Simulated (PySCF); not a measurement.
# One shape, several levels: quartet BH2Cl−

Aim: a comparison of 6 runs (UB2PLYP/STO-6G, UB3LYP/STO-6G, UPBE0/STO-6G, NEVPT2(13,10)/STO-6G, NEVPT2(5,5)/STO-6G, FCI/STO-6G) of quartet BH2Cl−. 

Program for the calculation: PySCF 2.14.0.

10 further runs of the same task are left out: 1 that didn't finish, 9 set aside as unsound or not needed.

## Step 1: Starting point

BH2Cl−: 4 atoms, total charge -1, spin state quartet. As SMILES of the parent species, `[BH2-]Cl`. The coordinates come from a GFN2-xTB relaxation. That shape belongs to the parent species and isn't relaxed for this state.

Bond lengths: B1–Cl2 1.923 Å, B1–H3 1.212 Å, B1–H4 1.212 Å. Angles: Cl2–B1–H3 107.8°, Cl2–B1–H4 107.8°, H3–B1–H4 115.8°.

## Step 2: A single-point energy at UB2PLYP/STO-6G (run 1)

run.py

```python
from pyscf import gto, dft, mp

system = gto.Mole()
system.atom = '''
B       -0.072740      -0.194320      -0.337270
Cl       1.390160       0.062360       0.884750
H       -0.963970      -0.752550       0.264630
H       -0.353460       0.884500      -0.812110
'''
system.basis = 'sto-6g'
system.spin = 3
system.verbose = 3
system.max_memory = 1860
system.charge = -1
system.build()

mf = dft.UKS(system, xc='0.53*HF + 0.47*B88, 0.73*LYP')
mf.conv_tol = 1e-10
mf.grids.level = 5
mf.kernel()
if not mf.converged:
    mf = mf.newton().run(mf.mo_coeff, mf.mo_occ)

pt = mp.MP2(mf, frozen=6).run()
e_tot = mf.e_tot + 0.27 * pt.e_corr
print('PT2 part  %.8f' % (0.27 * pt.e_corr))
print('E = %.10f Eh' % e_tot)
```

Command:

```console
OMP_NUM_THREADS=1 python run.py
```

What it wrote:

```text
WARN: HOMO 0.205824498356526 >= LUMO -0.320106437547416

WARN: HOMO 0.48821728345659 >= LUMO 0.204081368358186

WARN: HOMO 0.446687275596055 >= LUMO 0.203832147086764

WARN: HOMO 0.441837814022004 >= LUMO 0.206827072298607

WARN: HOMO 0.443306063840824 >= LUMO 0.206266159616366

WARN: HOMO 0.443143686994094 >= LUMO 0.205416671732587

WARN: HOMO 0.443123121259158 >= LUMO 0.205448840266228

WARN: HOMO 0.443140663310989 >= LUMO 0.205414639707399

WARN: HOMO 0.44314211789057 >= LUMO 0.205420063543366

WARN: HOMO 0.443142517297169 >= LUMO 0.205419286259078

WARN: HOMO 0.443142488941918 >= LUMO 0.205419684873822

WARN: HOMO 0.443142591623794 >= LUMO 0.205419508298008

WARN: HOMO 0.443142487430869 >= LUMO 0.205419482380443

WARN: HOMO 0.443142494888929 >= LUMO 0.205419484690144

converged SCF energy = -483.8330162526  <S^2> = 3.7500469  2S+1 = 4.0000235
E(UMP2) = -483.867877808588  E_corr = -0.0348615559880015
E(SCS-UMP2) = -483.869328774844  E_corr = -0.0363125222440502
PT2 part  -0.00941262
E = -483.8424288727 Eh
```

It took 4.2 s on 1 thread of Arm Neoverse V2, shared host; peak memory 0.2 GiB.

## Step 3: The energy at UB3LYP/STO-6G (run 2)

job.py

```python
from pyscf import gto, dft

molecule = gto.Mole()
molecule.atom = [
    ('B', (-0.072740, -0.194320, -0.337270)),
    ('Cl', (1.390160, 0.062360, 0.884750)),
    ('H', (-0.963970, -0.752550, 0.264630)),
    ('H', (-0.353460, 0.884500, -0.812110)),
]
molecule.spin = 3
molecule.charge = -1
molecule.max_memory = 1860
molecule.verbose = 3
molecule.basis = 'sto-6g'
molecule.build()

mf = dft.UKS(molecule, xc='b3lyp')
mf.grids.level = 5
mf.conv_tol = 1e-10
mf.kernel()
if not mf.converged:
    mf = mf.newton().run(mf.mo_coeff, mf.mo_occ)

energy = mf.e_tot
print(f'total energy: {energy:.8f} hartree')
```

Command:

```console
OMP_NUM_THREADS=1 python job.py
```

What it wrote:

```text
WARN: HOMO 0.129014344723498 >= LUMO -0.320532826972423

WARN: HOMO 0.55648823279903 >= LUMO 0.171780410973768

WARN: HOMO 0.519958159918117 >= LUMO 0.15308826095695

WARN: HOMO 0.506435354757635 >= LUMO 0.154034535229739

WARN: HOMO 0.507385069200797 >= LUMO 0.154840105242056

WARN: HOMO 0.507427633851211 >= LUMO 0.154689963656276

WARN: HOMO 0.507419604921469 >= LUMO 0.154665169555701

WARN: HOMO 0.507418621991549 >= LUMO 0.154665343170371

WARN: HOMO 0.507418765489978 >= LUMO 0.154665354390582

WARN: HOMO 0.507418927185246 >= LUMO 0.15466530240274

converged SCF energy = -484.096539253629  <S^2> = 3.7501591  2S+1 = 4.0000795
total energy: -484.09653925 hartree
```

It took 3.3 s on 1 thread of Arm Neoverse V2, shared host; peak memory 0.2 GiB.

Runs 3 to 5 aren't shown in full; the table further down has their settings and results.

## Step 4: The energy at FCI/STO-6G (run 6)

calc.py

```python
from pyscf import gto, mcscf

mol = gto.M(
    atom=[
    ('B', (-0.072740, -0.194320, -0.337270)),
    ('Cl', (1.390160, 0.062360, 0.884750)),
    ('H', (-0.963970, -0.752550, 0.264630)),
    ('H', (-0.353460, 0.884500, -0.812110)),
],
    spin=3,
    max_memory=1860,
    charge=-1,
    basis='sto-6g',
    verbose=4,
)

mf = mol.ROHF()
mf.conv_tol = 1e-10
mf.kernel()
if not mf.converged:
    mf = mf.newton().run(mf.mo_coeff, mf.mo_occ)

cas = mcscf.CASCI(mf, mf.mo_coeff.shape[-1] - 6, (mol.nelec[0] - 6, mol.nelec[1] - 6))  # full CI above the frozen core
cas.fix_spin_(ss=3.75)
cas.kernel()
e_tot = cas.e_tot
print(f'total energy: {e_tot:.8f} hartree')
```

Command:

```console
OMP_NUM_THREADS=1 python calc.py
```

What it wrote:

```text
PySCF version 2.14.0

[... 68 lines left out ...]
converged SCF energy = -483.214587429997
[... 1 line left out ...]
******** <class 'pyscf.mcscf.casci.CASCI'> ********
CAS (8e+5e, 10o), ncore = 6, nvir = 0
natorb = False
canonicalization = True
sorting_mo_energy = False
******** <class 'pyscf.fci.addons.SpinPenaltyFCISolver'> ********
max. cycles = 200
conv_tol = 1e-08
davidson only = True
linear dependence = 1e-12
level shift = 0.001
max iter space = 12
nroots = 1
pspace_size = 400
spin = None
Density matrix diagonal elements [1.99956123 1.9851926  1.99712837 1.97926714 1.96520833 1.02300246
 0.99913132 1.004539   0.02622921 0.02074033]
CASCI converged
CASCI E = -483.257778467082  E(CI) = -29.3961065237618  S^2 = 3.7500000
total energy: -483.25777847 hartree
```

Run time: 0.88 s. Hardware: 1 thread of Arm Neoverse V2, shared host; peak memory 0.12 GiB.

## Step 5: The series

```csv
run,level,frozen core orbitals,integration grid,energy (Eh),wall time
1,UB2PLYP/STO-6G,6,5,-483.842429,4.2 s
2,UB3LYP/STO-6G,–,5,-484.096539,3.3 s
3,UPBE0/STO-6G,–,5,-483.914002,3 s
4,"NEVPT2(13,10)/STO-6G",–,–,-483.258208,12 s
5,"NEVPT2(5,5)/STO-6G",–,–,-483.246829,1.2 s
6,FCI/STO-6G,6,–,-483.257778,0.88 s
```

## Step 6: Results

```
                                          quantity          value
                               run 6: total energy  -483.25778 Eh
run 6: correlation energy (6 core orbitals frozen)      -43.2 mEh
```

In words: Totals of different functionals can't be ranked against each other. In runs 1, 2, 3, 4, 5, 6 the HOMO lies above zero, so the outermost electron may be held by the basis alone. In runs 1, 2, 3, 4, 5, 6 the basis is minimal, so the values are rough. All runs together took 25 s, the longest 12 s.
